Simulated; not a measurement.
Nudged elastic band run: H$_{4}$OSi

The input (input.yaml):

```yaml
crystal:
  periodic: [false, false, false]
  atoms:
    - { symbol: Si, position_ang: [0.300903, -0.020677, 0.079456] }
    - { symbol: O, position_ang: [0.594017, -0.114317, 1.719934] }
    - { symbol: H, position_ang: [-0.169664, -0.173032, 2.305278] }
    - { symbol: H, position_ang: [1.63123, 0.055108, -0.57542] }
    - { symbol: H, position_ang: [-0.499877, 1.189413, -0.281092] }
    - { symbol: H, position_ang: [-0.436108, -1.217894, -0.429556] }
basis:
  gaussian: { orbitals: def2-SVP }
hamiltonian:
  xc: b3lyp
  dispersion: d4
neb:
  order_check: false
  images: 2
  f_tol: 0.03
  max_iterations: 60
  climbing: false
  final_atoms:
    - { symbol: Si, position_ang: [0.02815349, 0.19277653, -0.75040543] }
    - { symbol: O, position_ang: [0.95009301, 0.14133969, 1.13704675] }
    - { symbol: H, position_ang: [0.40966176, -0.30435751, 1.80747293] }
    - { symbol: H, position_ang: [1.79689855, -0.32855873, 1.09917347] }
    - { symbol: H, position_ang: [-1.03353223, 1.10409544, -0.1284372] }
    - { symbol: H, position_ang: [-0.73077359, -1.08669443, -0.34625052] }
  initial_path:
    images:
      - { positions_ang: [[0.300903, -0.020677, 0.079456], [0.594017, -0.114317, 1.719934], [-0.169664, -0.173032, 2.305278], [1.63123, 0.055108, -0.57542], [-0.499877, 1.189413, -0.281092], [-0.436108, -1.217894, -0.429556]] }
      - { positions_ang: [[0.10195221, -0.0066868, 0.02567919], [0.88629571, -0.03861204, 1.62099053], [0.02420118, -0.24581575, 2.03754449], [1.63026214, 0.01827837, 0.02595167], [-0.62160838, 1.19120297, -0.42058144], [-0.60060186, -1.19976574, -0.47098444]] }
      - { positions_ang: [[0.01103571, 0.06446438, -0.25094129], [1.00498772, 0.04660685, 1.42669478], [0.21730977, -0.28959092, 1.87160946], [1.68548499, -0.10961054, 0.58414949], [-0.79949346, 1.16276379, -0.3696965], [-0.69882372, -1.15603255, -0.44321594]] }
      - { positions_ang: [[0.02815349, 0.19277653, -0.75040543], [0.95009301, 0.14133969, 1.13704675], [0.40966176, -0.30435751, 1.80747293], [1.79689855, -0.32855873, 1.09917347], [-1.03353223, 1.10409544, -0.1284372], [-0.73077359, -1.08669443, -0.34625052]] }
```

Command:

```bash
$ dft run input.yaml --threads 1 --pin off --max-ram 2048MiB --backend cpu --events-out ev --progress --plain --runs-dir out
```

Output, in part (warnings, iteration lines, the closing report on the highest movable image, with atoms numbered from 0):

```
NEB end point (image 0): max|allowed force component| = 1.223e-2 eV/Å (the criterion of neb.relax_end_points is 1.000e-2)
NEB end point (image 3): max|allowed force component| = 1.018e-2 eV/Å (the criterion of neb.relax_end_points is 1.000e-2)
NEB iter   1: max|band force component| = 4.658e0 eV/Å  barrier→ = 4.7319 eV  barrier← = 2.4347 eV  Δτ_max = 0.2000 Å  (87 SCF iters)
NEB iter   2: max|band force component| = 1.825e0 eV/Å  barrier→ = 3.6098 eV  barrier← = 1.3126 eV  Δτ_max = 0.1939 Å  (53 SCF iters)
NEB iter   3: max|band force component| = 1.582e0 eV/Å  barrier→ = 3.1394 eV  barrier← = 0.8422 eV  Δτ_max = 0.1950 Å  (53 SCF iters)
NEB iter   4: max|band force component| = 8.977e-1 eV/Å  barrier→ = 2.9633 eV  barrier← = 0.6661 eV  Δτ_max = 0.1962 Å  (51 SCF iters)
NEB iter   5: max|band force component| = 6.069e-1 eV/Å  barrier→ = 2.7923 eV  barrier← = 0.4952 eV  Δτ_max = 0.1965 Å  (50 SCF iters)
NEB iter   6: max|band force component| = 8.534e-1 eV/Å  barrier→ = 2.6896 eV  barrier← = 0.3924 eV  Δτ_max = 0.0994 Å  (51 SCF iters)
NEB iter   7: max|band force component| = 7.270e-1 eV/Å  barrier→ = 2.6041 eV  barrier← = 0.3070 eV  Δτ_max = 0.1017 Å  (50 SCF iters)
NEB iter   8: max|band force component| = 5.917e-1 eV/Å  barrier→ = 2.4881 eV  barrier← = 0.1909 eV  Δτ_max = 0.0989 Å  (47 SCF iters)
NEB iter   9: max|band force component| = 4.580e-1 eV/Å  barrier→ = 2.4458 eV  barrier← = 0.1486 eV  Δτ_max = 0.1877 Å  (43 SCF iters)
NEB iter  10: max|band force component| = 4.089e-1 eV/Å  barrier→ = 2.3565 eV  barrier← = 0.0593 eV  Δτ_max = 0.0588 Å  (47 SCF iters)
NEB iter  11: max|band force component| = 7.543e-2 eV/Å  barrier→ = 2.3510 eV  barrier← = 0.0539 eV  Δτ_max = 0.0308 Å  (43 SCF iters)
NEB iter  12: max|band force component| = 4.061e-2 eV/Å  barrier→ = 2.3489 eV  barrier← = 0.0518 eV  Δτ_max = 0.0054 Å  (44 SCF iters)
NEB iter  13: max|band force component| = 1.456e-2 eV/Å  barrier→ = 2.3488 eV  barrier← = 0.0517 eV  Δτ_max = 0.0000 Å  (80 SCF iters)
Total energy: -9984.76927707 eV, -366.9335030125 hartree
Atom 0 at     0.057965    -0.280140    -0.697391 Å, force     0.002205    -0.003470    -0.003887 eV/Å
Atom 1 at     0.671454     0.006386     1.321522 Å, force    -0.012601     0.000236    -0.007153 eV/Å
Atom 2 at     0.962810    -0.847594     1.678560 Å, force     0.007516     0.004909     0.004166 eV/Å
Atom 3 at     1.460130     0.571700     1.331158 Å, force     0.002761    -0.004958     0.001529 eV/Å
Atom 4 at    -0.491792     1.149028    -0.665693 Å, force    -0.000276     0.000629     0.004866 eV/Å
Atom 5 at    -1.240066    -0.880778    -0.149556 Å, force     0.000395     0.002654     0.000480 eV/Å
Dipole moment:     0.526295    -0.005734     0.717621 e Å
```

It converged. No image climbed, so the highest image needn't sit at the top of the path. So few images can step over the top or miss a turn of the path. The orbitals stay closed-shell, which can raise the energy where a bond breaks towards radicals; this wasn't checked here.

Final band (atoms are numbered from 1 in the order of the input):

```
image  path coordinate (Å)  energy (kcal/mol)  Si1–H4 (Å)  O2–H4 (Å)
    0                 0.00                0.0        1.48       2.52
    1                 1.64               26.8        1.52       2.09
    2                 3.27               54.2        2.61       0.97
    3                 4.91               53.0        2.61       0.97
```

Run time: 36 s on 1 thread of AMD EPYC 7R43 64-Core Processor (Zen 3), with other jobs on the host, peak memory 0.12 GiB.
